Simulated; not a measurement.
Input for the program: U-CCSD(T)/cc-pV(D+d)Z on CH6Si (SMILES C[SiH3]), a point of a bond scan (R = 2.814 Å). Files ending in .json are basis or fitting sets from the Basis Set Exchange.

Input:
```yaml
crystal:
  periodic: [false, false, false]
  atoms:
    - {symbol: C, position_ang: [-1.23648686, -0.11630014, 0.01880170]}
    - {symbol: Si, position_ang: [1.56502696, 0.14720161, -0.02379740]}
    - {symbol: H, position_ang: [-1.68363263, 0.59555750, 0.71505463]}
    - {symbol: H, position_ang: [-1.52801724, -1.12125862, 0.32947400]}
    - {symbol: H, position_ang: [-1.65959714, 0.06752666, -0.97045772]}
    - {symbol: H, position_ang: [1.95468795, 1.51461862, -0.44661997]}
    - {symbol: H, position_ang: [2.16653421, -0.82256076, -0.97152832]}
    - {symbol: H, position_ang: [2.13381361, -0.10372851, 1.32303584]}
basis:
  gaussian:
    orbitals: cc-pV_D+d_Z.json
correlation: {method: ccsd_t, electrons: outside_noble_gas}
scf: {omitted_lower_state_checks: [cluster_reference]}
magnetization: {spin_polarized: true, initial_magnetization: 0}
```

It printed:

```
WARN dft: RAYON_NUM_THREADS=2 ignored (pool sized by the plan → 2); use --threads N
Functional definition: HF
these checks for a lower state are left out or cut short: cluster_reference
integrals: 0.06 GiB planned
646 factors; integrals over basis functions are off by at most 1.1e-3 eV
mean field: 0.16 GiB planned
mean field evaluation 1: about -8982.8864 eV, gradient 1.6e1 eV
mean field evaluation 2: about -8982.9192 eV, gradient 1.6e1 eV
mean field evaluation 4: about -8984.9712 eV, gradient 1.7e0 eV
mean field evaluation 8: about -8985.0137 eV, gradient 2.1e-3 eV
mean field evaluation 16: about -8985.2687 eV, gradient 5.2e-1 eV
mean field evaluation 32: about -8985.2795 eV, gradient 1.7e-2 eV
mean field -8985.27949209 eV, -330.2029308931 hartree, gradient 2.5e-6 eV, S^2 0.497119; 2 other end points of the search recorded, 0 dependent functions left out
6 core orbitals not correlated
reference -8985.27949209 eV, -330.2029308931 hartree; 7, 7 occupied and 54, 54 virtual orbitals, 646 factors
second order -6.53359241 eV of doubles, -0.00000000 eV of singles
coupled cluster: 0.22 GiB planned
cycle   1  -7.49857661 eV  change   -9.6e-1 eV  update   8.9e-2
cycle   2  -7.93354820 eV  change   -4.3e-1 eV  update   4.9e-2
cycle   3  -8.03539037 eV  change   -1.0e-1 eV  update   3.8e-2
cycle   4  -8.18500858 eV  change   -1.5e-1 eV  update   2.9e-2
cycle   5  -8.22336660 eV  change   -3.8e-2 eV  update   1.2e-2
cycle   6  -8.23940438 eV  change   -1.6e-2 eV  update   3.8e-3
cycle   7  -8.23982500 eV  change   -4.2e-4 eV  update   1.2e-3
cycle   8  -8.23886245 eV  change    9.6e-4 eV  update   3.3e-4
cycle   9  -8.23877214 eV  change    9.0e-5 eV  update   1.0e-4
cycle  10  -8.23875517 eV  change    1.7e-5 eV  update   3.6e-5
cycle  11  -8.23875201 eV  change    3.2e-6 eV  update   1.1e-5
coupled cluster: 0.22 GiB planned
perturbative correction -0.26892409 eV, -0.0098827780 hartree
Total energy: -8993.78716819 eV, -330.5155822231 hartree
Checks for a lower state left out: cluster_reference
```

The calculation finished and met its thresholds. Its determinant has ⟨S²⟩ = 0.50, a mixture of spin states.

Cost: roughly 3.0 core-seconds.
